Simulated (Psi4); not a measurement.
**MP2/def2-SVP run of C2F3N (trifluoromethylisocyanide)**

What is the vertical ionisation energy of C2F3N (trifluoromethylisocyanide) at MP2/def2-SVP? 

The calculation is run with Psi4 1.11.

## Step 1: Starting point

C2F3N has 6 atoms, charge 0, and is taken as a singlet. As SMILES, `[C-]#[N+]C(F)(F)F`. The shape is that of a PBE0-D4/def2-TZVP optimisation.

Bond lengths: C1–N2 1.169 Å, N2–C3 1.402 Å, C3–F4 1.323 Å, C3–F5 1.323 Å, C3–F6 1.323 Å. Angles: C1–N2–C3 180.0°, N2–C3–F4 110.1°, N2–C3–F5 110.1°, N2–C3–F6 110.1°, F4–C3–F5 108.8°, F4–C3–F6 108.8°, F5–C3–F6 108.8°.

## Step 2: The energy at MP2/def2-SVP

Input file calc.inp:

```
memory 1.6 GB

molecule geom {
  0 1
  C      0.847870    -1.738560     0.906050
  N      0.383970    -0.786810     0.410270
  C     -0.172600     0.353950    -0.184440
  F     -1.291150     0.037040    -0.816420
  F      0.677790     0.873500    -1.054990
  F     -0.445880     1.260880     0.739530
  symmetry c1
}

set {
  basis           def2-SVP
  puream          true
  e_convergence   1e-09
  d_convergence   1e-08
  scf_type        pk
  num_frozen_docc 6
  mp2_type        conv
}

e = energy("mp2")
```

Launch:

```sh
$ psi4 calc.inp calc.out -n 1
```

calc.out:

```text
[...]
  Running in c1 symmetry.
[...]
  Nuclear repulsion =  237.787180612646182
[...]
  Multiplicity = 1
[...]
  Nalpha       = 23
  Nbeta        = 23
[...]
    Number of basis functions: 84
[...]
   @RHF iter   1:  -427.99783803644760   -7.12021e-01   6.74185e-03 DIIS/ADIIS
[...]
   @RHF iter  11:  -428.12551121475963   -5.11591e-12   3.52114e-09 DIIS
[...]
    Orbital Energies [Eh]
    ---------------------
    Doubly Occupied:
       1A    -26.372605     2A    -26.372589     3A    -26.372583
       4A    -15.646636     5A    -11.606635     6A    -11.350798
       7A     -1.765632     8A     -1.658816     9A     -1.658812
      10A     -1.321054    11A     -1.063458    12A     -0.932808
      13A     -0.880335    14A     -0.880333    15A     -0.754948
      16A     -0.754939    17A     -0.716258    18A     -0.707355
      19A     -0.707353    20A     -0.688242    21A     -0.564744
      22A     -0.564739    23A     -0.522091
[...]
  @RHF Final Energy:  -428.12551121475963
   => Energetics <=
    Nuclear Repulsion Energy =            237.7871806126461820
    One-Electron Energy =               -1064.0978604521808393
    Two-Electron Energy =                 398.1851686247750877
    Total Energy =                       -428.1255112147596265
[...]
 Multipole Moments:
 ------------------------------------------------------------------------------------
     Multipole            Electronic (a.u.)      Nuclear  (a.u.)        Total (a.u.)
 ------------------------------------------------------------------------------------
 L = 1.  Multiply by 2.5417464519 to convert [e a0] to [Debye]
 Dipole X            :         -0.8769454            0.7999949           -0.0769505
 Dipole Y            :          1.7978793           -1.6399547            0.1579246
 Dipole Z            :         -0.9370676            0.8548547           -0.0822129
 Magnitude           :                                                    0.1939601
[...]
	SCS-MP2 Total Energy (a.u.)        :  -429.02329926064016
	SOS-MP2 Total Energy (a.u.)        :  -428.93761466620361
	SCSN-MP2 Total Energy (a.u.)       :  -428.57792587338486
[...]
	SOS-PI-MP2 Total Energy (a.u.)     :  -429.07296524144431
[...]
	MP2 Total Energy (a.u.)            :  -429.05931787427278
[...]
```

Run time: 2.2 s. Hardware: 1 thread of AMD EPYC 9R45 (Zen 5), shared host; peak memory 0.4 GiB.

## Step 3: The doublet cation

Input file calc.py:

```python
import psi4

psi4.set_memory(1600000000)
psi4.set_num_threads(1)
psi4.set_output_file('output.dat', False)

molecule = psi4.geometry("""
1 2
C      1.60224209    -3.28540225     1.71218636
N      0.72559814    -1.48685541     0.77529794
C     -0.32616673     0.66886856    -0.34854109
F     -2.43991989     0.06999546    -1.54281020
F      1.28083747     1.65067577    -1.99364216
F     -0.84259108     2.38271788     1.39750916
units bohr
symmetry c1
no_reorient
no_com
""")

psi4.set_options({
    'basis': 'def2-SVP',
    'reference': 'uhf',
    'puream': True,
    'e_convergence': 1e-09,
    'd_convergence': 1e-08,
    'scf_type': 'pk',
    'num_frozen_docc': 6,
    'mp2_type': 'conv',
    'maxiter': 100,
})

result = psi4.energy("mp2", molecule=molecule)
print('E =', round(result, 9))
```

Launch:

```sh
$ python calc.py
```

output.dat:

```text
[...]
  Running in c1 symmetry.
[...]
  Nuclear repulsion =  237.787180708941122
[...]
  Multiplicity = 2
[...]
  Nalpha       = 23
  Nbeta        = 22
[...]
    Number of basis functions: 84
[...]
   @UHF iter   1:  -427.49606561430926   -2.10248e-01   7.52346e-03 ADIIS/DIIS
[...]
   @UHF iter  18:  -427.70031690680599   -3.35376e-12   1.96179e-09 DIIS
[...]
   @S^2 Observed:                1.132184653E+00
[...]
    Orbital Energies [Eh]
    ---------------------
    Alpha Occupied:
       1A    -26.571757     2A    -26.571742     3A    -26.571740
       4A    -15.999407     5A    -11.830550     6A    -11.780604
       7A     -1.964626     8A     -1.854021     9A     -1.854017
      10A     -1.632987    11A     -1.350591    12A     -1.140447
      13A     -1.074919    14A     -1.074916    15A     -1.046107
      16A     -0.948250    17A     -0.948239    18A     -0.913943
      19A     -0.904092    20A     -0.904091    21A     -0.879430
      22A     -0.878297    23A     -0.878293
    Alpha Virtual:
      24A     -0.206971    25A     -0.206967    26A      0.058031
[...]
  @UHF Final Energy:  -427.70031690680599
   => Energetics <=
    Nuclear Repulsion Energy =            237.7871807089411220
    One-Electron Energy =               -1052.7673708904555951
    Two-Electron Energy =                 387.2798732747084500
    Total Energy =                       -427.7003169068059947
  UHF NO Occupations:
  HONO-2 :   21  A 1.9011129
  HONO-1 :   22  A 1.9011059
[...]
 Multipole Moments:
 ------------------------------------------------------------------------------------
     Multipole            Electronic (a.u.)      Nuclear  (a.u.)        Total (a.u.)
 ------------------------------------------------------------------------------------
 L = 1.  Multiply by 2.5417464519 to convert [e a0] to [Debye]
 Dipole X            :          6.4889946           -5.2794224            1.2095722
 Dipole Y            :        -13.3032645           10.8233120           -2.4799525
 Dipole Z            :          6.9341062           -5.6415316            1.2925746
 Magnitude           :                                                    3.0469622
[...]
	SCS-MP2 Total Energy (a.u.)        :  -428.55070665290140
	SOS-MP2 Total Energy (a.u.)        :  -428.46600631550592
	SCSN-MP2 Total Energy (a.u.)       :  -428.14753468825415
[...]
	SOS-PI-MP2 Total Energy (a.u.)     :  -428.59362121695585
[...]
	MP2 Total Energy (a.u.)            :  -428.59249242624236
[...]
```

On the terminal:

```text
E = -428.592492426
```

It took 2.8 s on 1 thread of AMD EPYC 9R45 (Zen 5), shared host; peak memory 0.4 GiB.

## Step 4: Outcome

At MP2/def2-SVP, 6 core orbitals frozen:

| quantity | value |
| --- | --- |
| singlet C2F3N: total energy | -429.05932 Eh |
| singlet C2F3N: HOMO energy (Hartree–Fock orbitals) | -14.21 eV |
| singlet C2F3N: LUMO energy (Hartree–Fock orbitals) | 3.64 eV |
| singlet C2F3N: HOMO–LUMO gap (Hartree–Fock orbitals) | 17.85 eV |
| singlet C2F3N: correlation energy (6 core orbitals frozen) | -933.8 mEh |
| doublet cation: total energy | -428.59249 Eh |
| doublet cation: HOMO energy (Hartree–Fock orbitals) (highest over α and β) | -23.90 eV |
| doublet cation: LUMO energy (Hartree–Fock orbitals) (lowest over α and β) | -8.93 eV |
| doublet cation: correlation energy (6 core orbitals frozen) | -892.2 mEh |
| doublet cation: ⟨S²⟩ of the reference determinant | 1.132 |
| vertical ionisation energy (to the doublet cation) | 12.703 eV |

What this shows: Removing an electron at fixed nuclei costs 12.70 eV (1226 kJ/mol). ⟨S²⟩ (doublet cation) is 1.13 where a pure doublet has 0.75: the reference is spin-contaminated.
